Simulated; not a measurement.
fcc Au, treated with PBE (plane waves, PAW).

A relaxed, unreconstructed slab of the (110) face has 12 atoms, two equal faces of 12.226 Å² each and an energy of -157790.5468 eV. A bulk cell of 2 atoms with the same orientation and in-plane k mesh has -26298.6583 eV. Energies are extrapolated to zero smearing.

Run with plane-wave cutoff 500 eV, 14×18×1 k mesh (along the axes of the cell as run), Fermi–Dirac smearing 0.1 eV, scalar-relativistic PAW data made under PBE.

Worked out: γ = (E_slab − N E_bulk per atom)/2A = [-157790.5468 − 12 × (-26298.6583/2)]/(2 × 12.226) = 0.0574 eV/Å². With 16.022 J/m² per eV/Å² this is 0.92 J/m², or 0.70 eV per surface cell and face.
